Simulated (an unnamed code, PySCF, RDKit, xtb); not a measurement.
# CH3FOS: from the formula to a structure

Only the formula CH3FOS is given. Aim: find the structure of lowest free energy at 298.15 K, then its properties.

Plan: many cheap relaxations first (GFN2-xTB), then density-functional screening, relaxation at PBE0-D3(BJ)/def2-SVP, vibrations and a final energy. The numbers are computed, not measured.

4 further runs of the same task are left out: 4 set aside as unsound or not needed.

### 1 Candidates

A program enumerates the bonding patterns with one Lewis structure each (two rings at most, one unusual centre or charged pair), with their diastereomers. O–O, O–halogen and N–halogen bonds and N–N–N chains are not drawn. That gives 15 candidates.

c067 OSCF; c088 FCOS; c253 O/[SH]=C/F; c263 C#[S@H](O)F; c270 O/C=[SH]/F; c309 C=[S@H](=O)F; c324 OCSF; c502 COSF; c553 O=[SH]CF; c580 O/C=[SH]\F; c668 C=[S@](O)F; c755 O/[SH]=C\F; c774 F[S@@H]1CO1; c778 C[S@](=O)F; c963 O[C@H](F)S.

Candidates are built by distance geometry, with a force field where one applies, in up to four conformers (letters a to d). 16 starts with atoms placed at random are added, to find patterns that the rules miss.

### 2 Search with GFN2-xTB

All 37 starts are relaxed the same way. One of them, c633 (atoms placed at random), in full:

start.xyz reads:

```xyz
7
c633
C     -0.828860     0.968790    -0.454320
F      0.184850    -0.440700    -1.912420
O      1.872820    -0.068890     0.054220
S      0.403770     1.035760    -1.540390
H      1.113840    -0.650470     0.301000
H      0.848130     0.248750    -0.370170
H      1.762380     0.777070     0.039130
```

On the command line:

```
$ xtb start.xyz --gfn 2 --opt
```

The log of the run, shortened:

```text
* xtb version 6.7.1
[...]
          :  # basis functions                  25          :
[...]
          :  # electrons                        26          :
[...]
          :  Hamiltonian                  GFN2-xTB          :
[...]
          :  net charge                          0          :
          :  unpaired electrons                  0          :
[...]
   *** convergence criteria satisfied after 13 iterations ***
[...]
   *** GEOMETRY OPTIMIZATION CONVERGED AFTER 73 ITERATIONS ***
[...]
   *** convergence criteria satisfied after 3 iterations ***
[...]
         ::                     SUMMARY                     ::
         :::::::::::::::::::::::::::::::::::::::::::::::::::::
         :: total energy             -15.606792698725 Eh    ::
         :: gradient norm              0.000701767599 Eh/a0 ::
         :: HOMO-LUMO gap              2.790659223444 eV    ::
         ::.................................................::
         :: SCC energy               -15.717839943749 Eh    ::
         :: -> isotropic ES            0.061345469036 Eh    ::
         :: -> anisotropic ES         -0.006448561064 Eh    ::
         :: -> anisotropic XC          0.004915036482 Eh    ::
         :: -> dispersion             -0.002918449706 Eh    ::
         :: repulsion energy           0.111047245023 Eh    ::
         :: add. restraining           0.000000000000 Eh    ::
         :: total charge              -0.000000000000 e     ::
         :::::::::::::::::::::::::::::::::::::::::::::::::::::
[...]
        13        2.0000           -0.4111792             -11.1888 (HOMO)
        14                         -0.3086243              -8.3981 (LUMO)
[...]
     #   Z          covCN         q      C6AA      α(0)
     1   6          1.903    -0.123    34.559     9.494
     2   9          0.761    -0.404    13.575     4.352
     3   8          1.611    -0.587    24.876     6.732
     4  16          1.737     0.398   125.853    18.883
     5   1          0.805     0.304     0.710     1.323
     6   1          0.927     0.137     1.482     1.904
     7   1          0.806     0.276     0.799     1.404
[...]
     #   Z sym  total        # sym  WBO       # sym  WBO       # sym  WBO
 ---------------------------------------------------------------------------
     1   6      3.659 --     4      2.509     6      0.943     2      0.203
     2   9      0.963 --     4      0.734     1      0.203
     3   8      1.829 --     7      0.922     5      0.895
     4  16      3.271 --     1      2.509     2      0.734
     5   1      0.908 --     3      0.895
     6   1      0.981 --     1      0.943
     7   1      0.924 --     3      0.922
 ---------------------------------------------------------------------------
[...]
molecular dipole:
                 x           y           z       tot (Debye)
 q only:       -0.520       0.659      -0.029
   full:       -0.196       0.316       0.039       0.949
molecular quadrupole (traceless):
[...]
          | TOTAL ENERGY              -15.606792698725 Eh   |
          | GRADIENT NORM               0.000701767599 Eh/α |
          | HOMO-LUMO GAP               2.790659223444 eV   |
           -------------------------------------------------
[...]
```

### 3 Distinct minima at GFN2-xTB

37 of the 37 relaxations converged; 4 ended on a minimum already found. 33 distinct structures remain, the lowest 22 here:

| label | start | SMILES after | spin | energy (kcal/mol) | note |
| --- | --- | --- | --- | --- | --- |
| c778a | drawn | C[S@](=O)F | singlet | 0.0 |  |
| c963a | drawn | O[C@H](F)S | singlet | 7.3 |  |
| c502a | drawn | COSF | singlet | 14.5 |  |
| c088a | drawn | FCOS | singlet | 15.9 |  |
| c088b | drawn | FCOS | singlet | 17.1 |  |
| c324a | drawn | OCSF | singlet | 17.3 |  |
| c067b | drawn | OSCF | singlet | 19.1 |  |
| c125 | random | O=CF.S | singlet | 19.3 | fell apart |
| c067c | drawn | OSCF | singlet | 20.6 |  |
| c553a | drawn | O=[SH]CF | singlet | 32.0 |  |
| c553b | drawn | O=[SH]CF | singlet | 32.8 |  |
| c553c | drawn | O=[SH]CF | singlet | 33.1 |  |
| c117 | random | F[S@@H]1CO1 | singlet | 33.9 |  |
| c668a | drawn | C=S(O)F | singlet | 39.5 |  |
| c278 | random | C=O.FS | singlet | 46.8 | fell apart |
| c270a | drawn | O/C=[SH]/F | singlet | 48.2 |  |
| c774a | drawn | F[S@@H]1CO1 | singlet | 49.3 |  |
| c580a | drawn | O/C=[SH]\F | singlet | 51.4 |  |
| c384 | random | F.[H]/[S+]=[C-]/O | singlet | 56.5 | fell apart |
| c253a | drawn | O/[SH]=C/F | singlet | 62.5 |  |
| c954 | random | F.S.[C-]#[O+] | singlet | 64.5 | fell apart |
| c497 | random | F.S.[C-]#[O+] | singlet | 64.7 | fell apart |

### 4 Screening with a density functional

A choice of the minima (the low ones first, few conformers of a pattern, up to a cap) and the lowest that fell apart get a single point at r2SCAN-D4/def2-SVP on the tight-binding geometry, and one at HF/STO-3G for comparison. The lowest singlets are also tried as triplets at the same geometry (label ending in t). The first, c778a:

input.yaml reads:

```yaml
crystal:
  periodic: [false, false, false]
  atoms:
    - {symbol: C, position_ang: [0.519695, -2.103811, -0.390413]}
    - {symbol: F, position_ang: [1.437053, -0.019210, -1.520553]}
    - {symbol: O, position_ang: [-0.989436, -0.008665, -0.830504]}
    - {symbol: S, position_ang: [0.307186, -0.276879, -0.281412]}
    - {symbol: H, position_ang: [-0.144977, -2.562796, 0.333591]}
    - {symbol: H, position_ang: [0.258267, -2.426132, -1.391958]}
    - {symbol: H, position_ang: [1.550870, -2.352005, -0.166504]}
basis:
  gaussian:
    orbitals: def2-SVP
hamiltonian:
  xc: {name: r2SCAN}
  dispersion: d4
scf:
  lower_state_search: "off"
```

On the command line:

```
$ dft run input.yaml --threads 1 --pin off --max-ram 2610MiB --events-out events.jsonl --progress --plain --runs-dir runs
```

The log of the run, shortened:

```text
Warning: RAYON_NUM_THREADS=1 ignored (pool sized by the plan → 1); use --threads N
Functional definition: r2SCAN
  name "r2SCAN"
[...]
828 factors; their error is unknown
[...]
mean field -16672.24573855 eV, -612.6937300377 hartree, gradient 2.4e-6 eV, S^2 0.000000; 0 other end points of the search recorded, 0 dependent functions left out
reference -16672.24574441 eV, -612.6937302532 hartree; 21, 21 occupied and 54, 54 virtual orbitals, 828 factors
Total energy: -16672.27286012 eV, -612.6947267371 hartree
Checks for a lower state left out: stability, starts, cluster_reference, orbital_swaps, neighbouring_geometries, increment
```

Wall time 1.4 s (1 thread of Arm Neoverse V2, shared host).

Relative energies in kcal/mol, each column from its lowest structure that stays in one piece:

| label | SMILES | spin | GFN2-xTB | HF/STO-3G | r2SCAN-D4/def2-SVP |
| --- | --- | --- | --- | --- | --- |
| c125 | O=CF.S | singlet | 19.3 | 25.4 | 0.0 |
| c963a | O[C@H](F)S | singlet | 7.3 | 0.0 | 0.0 |
| c088a | FCOS | singlet | 15.9 | 10.1 | 23.8 |
| c067b | OSCF | singlet | 19.1 | 11.2 | 24.0 |
| c088b | FCOS | singlet | 17.1 | 10.4 | 25.0 |
| c067c | OSCF | singlet | 20.6 | 12.3 | 25.6 |
| c324a | OCSF | singlet | 17.3 | 17.1 | 27.4 |
| c778a | C[S@](=O)F | singlet | 0.0 | 116.3 | 28.4 |
| c502a | COSF | singlet | 14.5 | 24.2 | 38.9 |
| c088at | FCOS | triplet | – | – | 111.7 |
| c067bt | OSCF | triplet | – | – | 120.8 |
| c963at | O[C@H](F)S | triplet | – | – | 126.9 |

### 5 Relaxing the best candidates

3 candidates are relaxed at PBE0-D3(BJ)/def2-SVP (chosen among the lowest in one piece). The first, c963a:

input.yaml reads:

```yaml
crystal:
  periodic: [false, false, false]
  atoms:
    - symbol: C
      position_ang: [0.606043, -1.354678, -0.923012]
    - symbol: F
      position_ang: [1.076371, -2.637744, -0.771608]
    - symbol: O
      position_ang: [-0.416255, -1.310186, -1.791289]
    - symbol: S
      position_ang: [0.117026, -0.741972, 0.760387]
    - symbol: H
      position_ang: [-1.148938, -1.868762, -1.492138]
    - symbol: H
      position_ang: [1.432446, -0.746506, -1.305224]
    - symbol: H
      position_ang: [1.266917, -1.070254, 1.339768]
basis:
  gaussian:
    orbitals: def2-SVP
hamiltonian:
  xc: pbe0
  dispersion: d3bj
scf:
  lower_state_search: off
relax:
  f_tol: 0.003
```

On the command line:

```
$ dft run input.yaml --threads 1 --pin off --max-ram 2610MiB --events-out events.jsonl --progress --plain --runs-dir runs
```

The log of the run, shortened:

```text
Warning: RAYON_NUM_THREADS=1 ignored (pool sized by the plan → 1); use --threads N
[...]
Functional definition: PBE0
  name "PBE0"
[...]
789 factors; integrals over basis functions are off by at most 2.1e-4 eV
[...]
mean field -16667.26312429 eV, -612.5106223410 hartree, gradient 8.5e-6 eV, S^2 0.000000; 0 other end points of the search recorded, 0 dependent functions left out
[...]
reference -16667.26314165 eV, -612.5106229789 hartree; 21, 21 occupied and 54, 54 virtual orbitals, 789 factors
relax step   1: F+E_penalty+E_count = -16667.36062230 eV  Δ(F+E_penalty+E_count) = +0.000e0 eV  max|allowed force component| = 7.408e-1 eV/Å  Δτ_max = 0.0000 Å  (13 SCF iters, accepted)
[...]
relax step   3: F+E_penalty+E_count = -16667.39130469 eV  Δ(F+E_penalty+E_count) = -7.638e-3 eV  max|allowed force component| = 3.519e-1 eV/Å  Δτ_max = 0.1057 Å  (20 SCF iters, accepted)
[...]
relax step   9: F+E_penalty+E_count = -16667.39722589 eV  Δ(F+E_penalty+E_count) = -1.124e-6 eV  max|allowed force component| = 1.054e-3 eV/Å  Δτ_max = 0.0006 Å  (9 SCF iters, accepted)
Total energy: -16667.39724341 eV, -612.5155511279 hartree
Atom 0 at     0.642516    -1.344549    -0.945845 Å, force     0.000130    -0.000420     0.000583 eV/Å
Atom 1 at     1.157535    -2.594009    -0.750936 Å, force     0.000068     0.000144    -0.000170 eV/Å
Atom 2 at    -0.415497    -1.362658    -1.790385 Å, force     0.000422     0.000631    -0.000965 eV/Å
Atom 3 at     0.126810    -0.664523     0.681026 Å, force    -0.001054     0.000533    -0.000073 eV/Å
Atom 4 at    -1.147500    -1.817321    -1.349411 Å, force    -0.000124    -0.000293     0.000800 eV/Å
Atom 5 at     1.428733    -0.724536    -1.401992 Å, force    -0.000047    -0.000225    -0.000110 eV/Å
Atom 6 at     1.141013    -1.222506     1.374426 Å, force     0.000606    -0.000370    -0.000066 eV/Å
Dipole moment:     0.010653    -0.011369     0.117131 e Å
Checks for a lower state left out: stability, starts, cluster_reference, orbital_swaps, neighbouring_geometries, increment
```

It took 15 s on 1 thread of Arm Neoverse V2, shared host.

Energy change by step (eV): 0.0000, -0.0230, -0.0307, -0.0356, -0.0363, -0.0363, -0.0366, -0.0366, -0.0366.

After the run. Bond lengths: C1–F2 1.365 Å, C1–O3 1.354 Å, C1–S4 1.837 Å, O3–H5 0.968 Å, C1–H6 1.100 Å, S4–H7 1.349 Å. Angles: F2–C1–O3 111.8°, F2–C1–S4 108.6°, O3–C1–S4 109.8°, F2–C1–H6 107.8°, O3–C1–H6 107.9°, S4–C1–H6 111.0°, C1–O3–H5 108.2°, C1–S4–H7 95.2°.

### 6 Ranking at PBE0-D3(BJ)/def2-SVP

| label | spin | r2SCAN-D4/def2-SVP (kcal/mol) | PBE0-D3(BJ)/def2-SVP, relaxed (kcal/mol) | time |
| --- | --- | --- | --- | --- |
| c963a | singlet | 0.0 | 0.0 | 15 s |
| c067b | singlet | 24.0 | 23.2 | 12 s |
| c088a | singlet | 23.8 | 23.8 | 11 s |

c963a: Bond lengths: C1–F2 1.365 Å, C1–O3 1.354 Å, C1–S4 1.837 Å, O3–H5 0.968 Å, C1–H6 1.100 Å, S4–H7 1.349 Å. Angles: F2–C1–O3 111.8°, F2–C1–S4 108.6°, O3–C1–S4 109.8°, F2–C1–H6 107.8°, O3–C1–H6 107.9°, S4–C1–H6 111.0°, C1–O3–H5 108.2°, C1–S4–H7 95.2°.

c067b: Bond lengths: C1–F2 1.366 Å, C1–S4 1.780 Å, O3–S4 1.672 Å, O3–H5 0.967 Å, C1–H6 1.102 Å, C1–H7 1.105 Å. Angles: F2–C1–S4 114.0°, C1–S4–O3 100.2°, F2–C1–H6 109.0°, F2–C1–H7 109.8°, S4–C1–H6 108.3°, S4–C1–H7 105.8°, S4–O3–H5 106.7°, H6–C1–H7 109.9°.

c088a: Bond lengths: C1–F2 1.363 Å, C1–O3 1.378 Å, O3–S4 1.686 Å, C1–H5 1.102 Å, C1–H6 1.105 Å, S4–H7 1.356 Å. Angles: F2–C1–O3 110.8°, C1–O3–S4 115.2°, F2–C1–H5 108.9°, F2–C1–H6 107.7°, O3–C1–H5 105.7°, O3–C1–H6 111.8°, O3–S4–H7 97.4°, H5–C1–H6 111.8°.

### 7 Harmonic analysis of the finalists

The lowest few in one piece go on as finalists. Harmonic vibrations at PBE0-D3(BJ)/def2-SVP test each finalist and give the zero-point energy and the thermal terms. The first, c963a:

input.yaml reads:

```yaml
crystal:
  periodic: [false, false, false]
  atoms:
    - {symbol: C, position_ang: [0.642516, -1.344549, -0.945845]}
    - {symbol: F, position_ang: [1.157535, -2.594009, -0.750936]}
    - {symbol: O, position_ang: [-0.415497, -1.362658, -1.790385]}
    - {symbol: S, position_ang: [0.126810, -0.664523, 0.681026]}
    - {symbol: H, position_ang: [-1.147500, -1.817321, -1.349411]}
    - {symbol: H, position_ang: [1.428733, -0.724536, -1.401992]}
    - {symbol: H, position_ang: [1.141013, -1.222506, 1.374426]}
basis:
  gaussian:
    orbitals: def2-SVP
magnetization:
  spin_polarized: false
  initial_magnetization: 0
hamiltonian:
  xc: pbe0
  dispersion: d3bj
scf:
  lower_state_search: "off"
phonons: {}
```

On the command line:

```
$ dft run input.yaml --threads 1 --pin off --max-ram 2610MiB --events-out events.jsonl --progress --plain --runs-dir runs
```

The log of the run, shortened:

```text
Warning: RAYON_NUM_THREADS=1 ignored (pool sized by the plan → 1); use --threads N
[... 2 set-up lines as earlier in the session ...]
[...]
789 factors; integrals over basis functions are off by at most 2.1e-4 eV
[...]
mean field -16667.29916974 eV, -612.5119469868 hartree, gradient 2.2e-6 eV, S^2 0.000000; 0 other end points of the search recorded, 0 dependent functions left out
[...]
reference -16667.29918723 eV, -612.5119476296 hartree; 21, 21 occupied and 54, 54 virtual orbitals, 789 factors
[...]
789 factors; integrals over basis functions are off by at most 2.1e-4 eV
mean field -16667.29898393 eV, -612.5119401584 hartree, gradient 2.6e-6 eV, S^2 0.000000; 0 other end points of the search recorded, 0 dependent functions left out
[...]
reference -16667.29900142 eV, -612.5119408012 hartree; 21, 21 occupied and 54, 54 virtual orbitals, 789 factors
[...]
789 factors; integrals over basis functions are off by at most 2.1e-4 eV
[...]
Total energy: -16667.39724069 eV, -612.5155510279 hartree
Atom 0 at     0.642516    -1.344549    -0.945845 Å, force     0.000177    -0.000403     0.000671 eV/Å
Atom 1 at     1.157535    -2.594009    -0.750936 Å, force     0.000030     0.000142    -0.000210 eV/Å
Atom 2 at    -0.415497    -1.362658    -1.790385 Å, force     0.000421     0.000599    -0.000959 eV/Å
Atom 3 at     0.126810    -0.664523     0.681026 Å, force    -0.001077     0.000534    -0.000078 eV/Å
Atom 4 at    -1.147500    -1.817321    -1.349411 Å, force    -0.000128    -0.000290     0.000774 eV/Å
Atom 5 at     1.428733    -0.724536    -1.401992 Å, force    -0.000051    -0.000223    -0.000118 eV/Å
Atom 6 at     1.141013    -1.222506     1.374426 Å, force     0.000628    -0.000359    -0.000080 eV/Å
Dipole moment:     0.010653    -0.011370     0.117132 e Å
Vibrations: 188.01 316.58 379.81 488.46 590.08 755.76 867.09 1085.43 1193.64 1269.75 1350.46 1432.01 2728.18 3139.32 3819.55 cm⁻¹, zero-point energy 1.215301 eV
Checks for a lower state left out: stability, starts, cluster_reference, orbital_swaps, neighbouring_geometries, increment
```

Wall time 53 s (1 thread of Arm Neoverse V2, shared host).

### 8 Thermal terms of the finalists

At 298.15 K and 1 atm, ideal gas, rigid rotor and harmonic oscillator:

| label | SMILES | spin | point group | lowest mode (cm⁻¹) | zero-point (kcal/mol) | G − E (kcal/mol) |
| --- | --- | --- | --- | --- | --- | --- |
| c963a | O[C@H](F)S | singlet | C1 | 188 | 28.0 | 10.1 |
| c067b | OSCF | singlet | C1 | 117 | 28.6 | 10.5 |
| c088a | FCOS | singlet | C1 | 138 | 28.0 | 10.0 |

Chiral structures get −RT ln 2 for their mirror image.

### 9 Energies at the top level

Single points at CCSD(T)/def2-TZVP on the refined geometries decide the order.

c963a, CCSD(T)/def2-TZVP:

Changes to input.yaml since step 7:

```diff
@@ -12,11 +12,5 @@
   gaussian:
-    orbitals: def2-SVP
-magnetization:
-  spin_polarized: false
-  initial_magnetization: 0
-hamiltonian:
-  xc: pbe0
-  dispersion: d3bj
-scf:
-  lower_state_search: "off"
-phonons: {}
+    orbitals: def2-TZVP
+correlation:
+  method: ccsd_t
+  frozen_orbitals: {O: 1, S: 5, C: 1, H: 0, F: 1}
```

On the command line:

```
$ dft run input.yaml --threads 1 --pin off --max-ram 2610MiB --events-out events.jsonl --progress --plain --runs-dir runs
```

The log of the run, shortened:

```text
Warning: RAYON_NUM_THREADS=1 ignored (pool sized by the plan → 1); use --threads N
Functional definition: HF
  name "HF"
[...]
992 factors; integrals over basis functions are off by at most 9.4e-4 eV
[...]
mean field -16640.90514664 eV, -611.5419845284 hartree, gradient 7.5e-6 eV, S^2 0.000000; 0 other end points of the search recorded, 0 dependent functions left out
8 core orbitals not correlated: weight in the atoms' cores, before any rotation towards them, 1.000 or more for the frozen orbitals, at most 0.000 for the correlated occupied ones
reference -16640.90514664 eV, -611.5419845284 hartree; 13, 13 occupied and 127, 127 virtual orbitals, 992 factors
second order -22.35631074 eV of doubles, -0.00000000 eV of singles
cycle   1  -22.50610044 eV  change   -1.5e-1 eV  update   9.8e-2
[...]
cycle   9  -23.11823747 eV  change   -2.7e-5 eV  update   2.5e-5
perturbative correction -0.86191356 eV, -0.0316747390 hartree
Total energy: -16664.88529767 eV, -612.4232388244 hartree
```

Wall time 38 s (1 thread of Arm Neoverse V2, shared host); peak memory 1 GiB.

### 10 c067b at CCSD(T)/def2-TZVP

input.yaml reads:

```yaml
crystal:
  periodic: [false, false, false]
  atoms:
    - {symbol: C, position_ang: [0.332079, 0.007247, 0.045493]}
    - {symbol: F, position_ang: [-0.404884, -0.538035, 1.058590]}
    - {symbol: O, position_ang: [0.114167, -1.862012, -1.818471]}
    - {symbol: S, position_ang: [-0.347033, -0.273141, -1.575644]}
    - {symbol: H, position_ang: [-0.582722, -2.414892, -1.440334]}
    - {symbol: H, position_ang: [1.348762, -0.418289, 0.073112]}
    - {symbol: H, position_ang: [0.379415, 1.104313, 0.166219]}
basis:
  gaussian:
    orbitals: def2-TZVP
correlation:
  method: ccsd_t
  frozen_orbitals: {O: 1, S: 5, C: 1, H: 0, F: 1}
```

On the command line:

```
$ dft run input.yaml --threads 1 --pin off --max-ram 2610MiB --events-out events.jsonl --progress --plain --runs-dir runs
```

The log of the run, shortened:

```text
Warning: RAYON_NUM_THREADS=1 ignored (pool sized by the plan → 1); use --threads N
[... 2 set-up lines as earlier in the session ...]
[...]
989 factors; integrals over basis functions are off by at most 1.4e-3 eV
[...]
mean field -16640.13259266 eV, -611.5135936931 hartree, gradient 7.7e-6 eV, S^2 0.000000; 0 other end points of the search recorded, 0 dependent functions left out
8 core orbitals not correlated: weight in the atoms' cores, before any rotation towards them, 1.000 or more for the frozen orbitals, at most 0.000 for the correlated occupied ones
reference -16640.13259266 eV, -611.5135936931 hartree; 13, 13 occupied and 127, 127 virtual orbitals, 989 factors
second order -22.40520539 eV of doubles, -0.00000000 eV of singles
cycle   1  -22.52363040 eV  change   -1.2e-1 eV  update   1.0e-1
[...]
cycle  10  -23.17046092 eV  change    8.9e-6 eV  update   2.1e-5
perturbative correction -0.86949468 eV, -0.0319533401 hartree
Total energy: -16664.17254826 eV, -612.3970457666 hartree
```

Run time: 40 s. Hardware: 1 thread of Arm Neoverse V2, shared host; peak memory 1 GiB.

### 11 Free energies and the winner

Energies in kcal/mol from c963a; G adds the thermal terms to the CCSD(T)/def2-TZVP energy. The columns left of the relaxed level are at the tight-binding geometries.

| label | SMILES | spin | GFN2-xTB | HF/STO-3G | r2SCAN-D4/def2-SVP | PBE0-D3(BJ)/def2-SVP | HF/def2-TZVP | MP2/def2-TZVP | CCSD(T)/def2-TZVP | G | share at equilibrium | T1 |
| --- | --- | --- | --- | --- | --- | --- | --- | --- | --- | --- | --- | --- |
| c963a | O[C@H](F)S | singlet | 0.0 | 0.0 | 0.0 | 0.0 | 0.0 | 0.0 | 0.0 | 0.0 | 100.0 % | 0.012 |
| c067b | OSCF | singlet | 11.8 | 11.2 | 24.0 | 23.2 | 17.8 | 16.7 | 16.4 | 16.8 | < 0.1 % | 0.013 |
| c088a | FCOS | singlet | 8.6 | 10.1 | 23.8 | 23.8 | 18.9 | 20.9 | 19.4 | 19.2 | < 0.1 % | 0.013 |

Lowest found: c963a, `O[C@H](F)S`, a singlet of point group C1. Bond lengths: C1–F2 1.365 Å, C1–O3 1.354 Å, C1–S4 1.837 Å, O3–H5 0.968 Å, C1–H6 1.100 Å, S4–H7 1.349 Å. Angles: F2–C1–O3 111.8°, F2–C1–S4 108.6°, O3–C1–S4 109.8°, F2–C1–H6 107.8°, O3–C1–H6 107.9°, S4–C1–H6 111.0°, C1–O3–H5 108.2°, C1–S4–H7 95.2°.

```xyz
7

C     0.6425   -1.3445   -0.9458
F     1.1575   -2.5940   -0.7509
O    -0.4155   -1.3627   -1.7904
S     0.1268   -0.6645    0.6810
H    -1.1475   -1.8173   -1.3494
H     1.4287   -0.7245   -1.4020
H     1.1410   -1.2225    1.3744
```

(Continued in part 2 of 2.)
